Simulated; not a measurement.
Bulk modulus B0 (GPa) of a set of cubic elemental metals (23 solids), computed with PBE (PAW) and with PBE0 (plane waves, PAW). The set holds measured phases with no doubt noted on the run or the magnetic state but for the caveats below. 1 more of the class have both values but aren't in it, for one of these reasons: built or high-temperature cells, doubts on the run or the magnetic state, unlike cells, values of zero, layered or molecular crystals. Solids without a value at one level (not run, failed, or a magnetic order lost), or held back for tests, aren't counted.

All rows, in order of the shift (worked out from unrounded values):

```json
[
 {"solid": "bcc Fe", "PBE": "197", "PBE0": "170", "shift (%)": "-13.8"},
 {"solid": "fcc Sr", "PBE": "11.6", "PBE0": "10.7", "shift (%)": "-8.1"},
 {"solid": "fcc Cu", "PBE": "141", "PBE0": "130", "shift (%)": "-7.4"},
 {"solid": "fcc Ag", "PBE": "91.5", "PBE0": "85.7", "shift (%)": "-6.4"},
 {"solid": "bcc Ta", "PBE": "194", "PBE0": "185", "shift (%)": "-4.8"},
 {"solid": "bcc Li", "PBE": "13.9", "PBE0": "13.3", "shift (%)": "-4.1"},
 {"solid": "bcc K", "PBE": "3.58", "PBE0": "3.46", "shift (%)": "-3.4"},
 {"solid": "bcc Rb", "PBE": "2.78", "PBE0": "2.70", "shift (%)": "-3.0"},
 {"solid": "bcc Ba", "PBE": "8.70", "PBE0": "8.45", "shift (%)": "-2.9"},
 {"solid": "bcc Na", "PBE": "7.77", "PBE0": "7.55", "shift (%)": "-2.8"},
 {"solid": "bcc Cs", "PBE": "1.96", "PBE0": "1.94", "shift (%)": "-0.9"},
 {"solid": "fcc Ca", "PBE": "17.4", "PBE0": "17.9", "shift (%)": "+3.4"},
 {"solid": "fcc Pd", "PBE": "168", "PBE0": "176", "shift (%)": "+4.8"},
 {"solid": "fcc Au", "PBE": "139", "PBE0": "148", "shift (%)": "+6.0"},
 {"solid": "fcc Al", "PBE": "76.9", "PBE0": "83.2", "shift (%)": "+8.2"},
 {"solid": "fcc Pt", "PBE": "248", "PBE0": "270", "shift (%)": "+9.0"},
 {"solid": "bcc W", "PBE": "303", "PBE0": "336", "shift (%)": "+10.8"},
 {"solid": "fcc Pb", "PBE": "39.2", "PBE0": "43.5", "shift (%)": "+11.1"},
 {"solid": "bcc Mo", "PBE": "259", "PBE0": "292", "shift (%)": "+12.9"},
 {"solid": "fcc Ir", "PBE": "347", "PBE0": "397", "shift (%)": "+14.4"},
 {"solid": "fcc Rh", "PBE": "257", "PBE0": "294", "shift (%)": "+14.6"},
 {"solid": "bcc V", "PBE": "182", "PBE0": "211", "shift (%)": "+15.8"},
 {"solid": "bcc Nb", "PBE": "169", "PBE0": "197", "shift (%)": "+16.3"}
]
```

The shift from PBE to PBE0 has a median of +3.4 %, and eight in ten lie between -7.2 % and +14.6 %; PBE0 is the larger in 12 and the smaller in 11 of 23. Each level is at its own cell, so the shift holds the change of volume too.

The program's runs of these crystals have no spin polarisation, but for bcc Fe. Meta-GGAs and exact exchange favour moments, which can bear on fcc Pd, bcc Fe, bcc V, fcc Pt, fcc Rh.

Density-functional runs with spin start from parallel moments for bcc Fe.

Spin–orbit coupling is left out, also for the solids with elements from indium on (bcc Ta, fcc Pt, bcc Ba, bcc W, fcc Ir, bcc Cs, fcc Pb, fcc Au); its size isn't shown.

Exact exchange on metals is sensitive to the k mesh. For bcc Ta the PBE0 energies scatter about their fitted curve: the fit of the energy gives 185 GPa, that of the pressure 189 GPa, so the size of its shift, and its place in the order, aren't firm.

Each level is taken at its own relaxed cell. The program's density-functional and Hartree–Fock values are scalar-relativistic unless marked +SOC, with PAW data made under PBE.
